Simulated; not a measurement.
**Ligand exchange: C2H6S + SiH3(SiH3) → C2H8Si + SiH3(SH)**

Species: C2H6S (ethanethiol) `CCS`, singlet; SiH3(SiH3) (disilane), singlet; C2H8Si `CC[SiH3]`, singlet; SiH3(SH) (sulfanylsilane), singlet. The partners trade SH for SiH3: C–SH and Si–SiH3 bonds give way to C–SiH3 and Si–SH.

Shapes, held fixed at every level: PBE0-D4/def2-TZVP. Flexible molecules stand in one conformer, not always the lowest. Programs: an electronic-structure code. The zero-point and thermal change to 298 K, harmonic and unscaled (PBE0-D4/def2-TZVP), is +0.1 kJ/mol.

Problem. Estimate ΔH(298 K) of this reaction.

Solution. The highest level, CCSD(T)/CBS estimate, gives ΔH(298 K) = -90.6 kJ/mol; the levels span -95.0 to -77.6. The column of differences is taken from that level and isn't an error. No measured value is set beside it here. The CBS estimate extrapolates MP2 from def2-TZVPP and def2-QZVPP and adds CCSD(T) − MP2 in the triple-zeta set, cores frozen. Core time is wall time times threads, on shared x86 and Arm servers, and rough.

```
               level                    kind  ΔH(298 K) (kJ/mol)  less CCSD(T)/CBS estimate core time (sum over the molecules)
         HF/def2-SVP            Hartree–Fock               -95.0                       -4.4                                  –
    SPW92/def2-TZVPP                     LDA               -77.6                      +13.0                               11 s
 B3LYP-D4/def2-TZVPP           global hybrid               -87.3                       +3.3                               26 s
  PBE0-D4/def2-TZVPP           global hybrid               -83.0                       +7.6                               19 s
  wB97M-V/def2-TZVPP  range-separated hybrid               -94.8                       -4.2                               62 s
    CCSD(T)/def2-SVP   coupled cluster or CI               -82.4                       +8.2                               12 s
       CCSD/def2-SVP   coupled cluster or CI               -83.8                       +6.8                                  –
CCSD(T)/CBS estimate   coupled cluster or CI               -90.6                        0.0                            5.8 min
```

Time and hardware: 24 of the runs behind this (inputs of 6 to 11 atoms) needed 0.45 s to 1.7 min of wall time each (median 2.4 s), on 2 to 4 threads of Intel Xeon Platinum 8259CL (where recorded). Among them: CCSD(T)/def2-SVP single point (4 runs), 0.45 to 2.7 s each; PBE0-D4/def2-TZVPP single point (4 runs), 1.5 to 2.4 s each; B3LYP-D4/def2-TZVPP single point (4 runs), 1.9 to 4.9 s each; wB97M-V/def2-TZVPP single point (4 runs), 4.5 to 11 s each; PBE0-D4/def2-TZVP vibrational analysis (4 runs), 20 s to 1.7 min each. This isn't a like-for-like benchmark. Some hosts were shared, and the program was a development build.
